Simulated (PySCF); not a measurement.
**[SiH3]− (SMILES [SiH3-]): CISD/6-31G**

What is the vertical singlet–triplet gap of [SiH3]− at CISD/6-31G? 

Program for the calculation: PySCF 2.14.0.

6 further runs of the same task are left out: 6 set aside as unsound or not needed.

**1. The system as given**

[SiH3]−: 4 atoms, total charge -1, spin state singlet. SMILES: `[SiH3-]`. The shape is that of a PBE0-D4/def2-TZVPD optimisation.

Bond lengths: Si1–H2 1.546 Å, Si1–H3 1.546 Å, Si1–H4 1.546 Å. Angles: H2–Si1–H3 94.1°, H2–Si1–H4 94.1°, H3–Si1–H4 94.1°.

**2. A single-point energy at CISD/6-31G**

File run.py:

```python
from pyscf import gto, ci

mol = gto.M(
    atom='Si 0.539700 -0.050700 -0.300900; H 0.426600 0.622300 1.085900; H -0.298500 -1.283700 0.106800; H -0.667800 0.712200 -0.891800',
    verbose=3,
    basis='6-31g',
    charge=-1,
    max_memory=1860,
)

hf = mol.RHF()
hf.conv_tol = 1e-10
hf.kernel()
if not hf.converged:
    hf = hf.newton().run(hf.mo_coeff, hf.mo_occ)

cisd = ci.CISD(hf, frozen=5)
cisd.kernel()
e_tot = cisd.e_tot
print('E(%s) = %.9f' % ('CISD', e_tot))
```

Run with:

```sh
$ OMP_NUM_THREADS=1 python run.py
```

What it wrote:

```text
converged SCF energy = -290.573545676436
E(RCISD) = -290.650211279306  E_corr = -0.07666560287016809
E(CISD) = -290.650211279
```

It took 0.64 s on 1 thread of Arm Neoverse V2, shared host; peak memory 0.12 GiB.

**3. The triplet**

File input.xyz:

```xyz
4

Si     0.539700    -0.050700    -0.300900
H      0.426600     0.622300     1.085900
H     -0.298500    -1.283700     0.106800
H     -0.667800     0.712200    -0.891800
```

File calc.py:

```python
from pyscf import gto, scf, ci

mol = gto.M(
    atom='input.xyz',
    basis='6-31g',
    verbose=4,
    charge=-1,
    max_memory=1860,
    spin=2,
)

mf = scf.UHF(mol)
mf.conv_tol = 1e-10
mf.kernel()
if not mf.converged:
    mf = mf.newton().run(mf.mo_coeff, mf.mo_occ)

cisd = ci.CISD(mf, frozen=5)
cisd.kernel()
etot = cisd.e_tot
print(f'total energy: {etot:.8f} hartree')
```

Run with:

```sh
$ OMP_NUM_THREADS=1 python calc.py
```

What it wrote:

```text
PySCF version 2.14.0

[INPUT] num. atoms = 4
[INPUT] num. electrons = 18
[INPUT] charge = -1
[INPUT] spin (= nelec alpha-beta = 2S) = 2
[INPUT] symmetry False subgroup None
[INPUT] Mole.unit = angstrom
[INPUT] Symbol           X                Y                Z      unit          X                Y                Z       unit  Magmom
[INPUT]  1 Si     0.539700000000  -0.050700000000  -0.300900000000 AA    1.019885189428  -0.095809114515  -0.568618590882 Bohr   0.0
[INPUT]  2 H      0.426600000000   0.622300000000   1.085900000000 AA    0.806157164739   1.175976567317   2.052053598665 Bohr   0.0
[INPUT]  3 H     -0.298500000000  -1.283700000000   0.106800000000 AA   -0.564083248183  -2.425841426104   0.201822750104 Bohr   0.0
[INPUT]  4 H     -0.667800000000   0.712200000000  -0.891800000000 AA   -1.261959105985   1.345862945915  -1.685257757887 Bohr   0.0

nuclear repulsion = 15.0809836888403
number of shells = 13
number of NR pGTOs = 58
number of NR cGTOs = 19
basis = 6-31g
ecp = {}

******** <class 'pyscf.scf.uhf.UHF'> ********
method = UHF
initial guess = minao
damping factor = 0
level_shift factor = 0
DIIS = <class 'pyscf.scf.diis.CDIIS'>
diis_start_cycle = 1
diis_space = 8
diis_damp = 0
SCF conv_tol = 1e-10
SCF conv_tol_grad = None
SCF max_cycles = 50
direct_scf = True
direct_scf_tol = 1e-13
number electrons alpha = 10  beta = 8
Set gradient conv threshold to 1e-05
init E= -290.173991310915

[... the frontier-level lines of each cycle are left out ...]



cycle= 1 E= -290.409357377175  delta_E= -0.235  |g|= 0.0796  |ddm|= 3.33
cycle= 2 E= -290.417847503579  delta_E= -0.00849  |g|= 0.0279  |ddm|= 0.212
cycle= 3 E= -290.419465545633  delta_E= -0.00162  |g|= 0.00882  |ddm|= 0.104
cycle= 4 E= -290.419705484839  delta_E= -0.00024  |g|= 0.00523  |ddm|= 0.0462
cycle= 5 E= -290.41982948636  delta_E= -0.000124  |g|= 0.00281  |ddm|= 0.0483
cycle= 6 E= -290.41987804623  delta_E= -4.86e-05  |g|= 0.000715  |ddm|= 0.0491
cycle= 7 E= -290.419880920722  delta_E= -2.87e-06  |g|= 0.000354  |ddm|= 0.0132
cycle= 8 E= -290.419882083035  delta_E= -1.16e-06  |g|= 0.000285  |ddm|= 0.00922
cycle= 9 E= -290.419883495491  delta_E= -1.41e-06  |g|= 0.000256  |ddm|= 0.013
cycle= 10 E= -290.419885469984  delta_E= -1.97e-06  |g|= 0.000243  |ddm|= 0.0193
cycle= 11 E= -290.419888867127  delta_E= -3.4e-06  |g|= 0.000233  |ddm|= 0.0346
cycle= 12 E= -290.419905118908  delta_E= -1.63e-05  |g|= 0.000212  |ddm|= 0.191
cycle= 13 E= -290.419906755085  delta_E= -1.64e-06  |g|= 0.000186  |ddm|= 0.0224
cycle= 14 E= -290.419919152599  delta_E= -1.24e-05  |g|= 0.000252  |ddm|= 0.233
cycle= 15 E= -290.419918321508  delta_E= 8.31e-07  |g|= 0.00012  |ddm|= 0.0265
cycle= 16 E= -290.419923255231  delta_E= -4.93e-06  |g|= 0.000226  |ddm|= 0.217
cycle= 17 E= -290.419923519812  delta_E= -2.65e-07  |g|= 5.68e-05  |ddm|= 0.0186
cycle= 18 E= -290.419923559972  delta_E= -4.02e-08  |g|= 1.85e-05  |ddm|= 0.0164
cycle= 19 E= -290.419923561842  delta_E= -1.87e-09  |g|= 4.59e-06  |ddm|= 0.00313
cycle= 20 E= -290.4199235619  delta_E= -5.83e-11  |g|= 2.03e-06  |ddm|= 9.38e-05
Extra cycle  E= -290.419923561907  delta_E= -7.39e-12  |g|= 1.17e-06  |ddm|= 7.77e-06
converged SCF energy = -290.419923561907  <S^2> = 2.008111  2S+1 = 3.0054025

******** <class 'pyscf.ci.ucisd.UCISD'> ********
CISD nocc = (np.int64(5), np.int64(3)), nmo = (14, 14)
frozen orbitals 5
max_cycle = 50
direct = 0
conv_tol = 1e-09
max_cycle = 50
max_space = 12
lindep = 0
nroots = 1
Init t2, MP2 energy = -0.0489644502818013
UCISD converged
E(UCISD) = -290.4868492843416  E_corr = -0.06692572243427108
total energy: -290.48684928 hartree
```

Wall time 0.64 s (1 thread of Arm Neoverse V2, shared host); peak memory 0.1 GiB.

**4. Results**

At CISD/6-31G, 5 core orbitals frozen:

| quantity | value |
| --- | --- |
| singlet: total energy | -290.65021 Eh |
| singlet: HOMO energy (Hartree–Fock orbitals) | -1.58 eV |
| singlet: LUMO energy (Hartree–Fock orbitals) | 10.05 eV |
| singlet: HOMO–LUMO gap (to an unbound level, set by the basis) | 11.63 eV |
| singlet: correlation energy (5 core orbitals frozen) | -76.7 mEh |
| triplet: total energy | -290.48685 Eh |
| triplet: HOMO energy (Hartree–Fock orbitals) (highest over α and β) | 3.07 eV |
| triplet: LUMO energy (Hartree–Fock orbitals) (lowest over α and β) | 6.32 eV |
| triplet: correlation energy (5 core orbitals frozen) | -66.9 mEh |
| triplet: ⟨S²⟩ of the reference determinant | 2.008 |
| vertical energy of the triplet above the singlet | 4.445 eV |

In words: At this shape the triplet lies 4.45 eV (429 kJ/mol) above the singlet. For an anion a state so high probably lies above electron detachment. Mulliken charges (singlet) of the mean-field density run from -0.29 on H2 to -0.14 on Si1. The HOMO (triplet) lies at positive energy, 3.07 eV: the electron is unbound at this level or held by a compact basis; values depend on the basis.
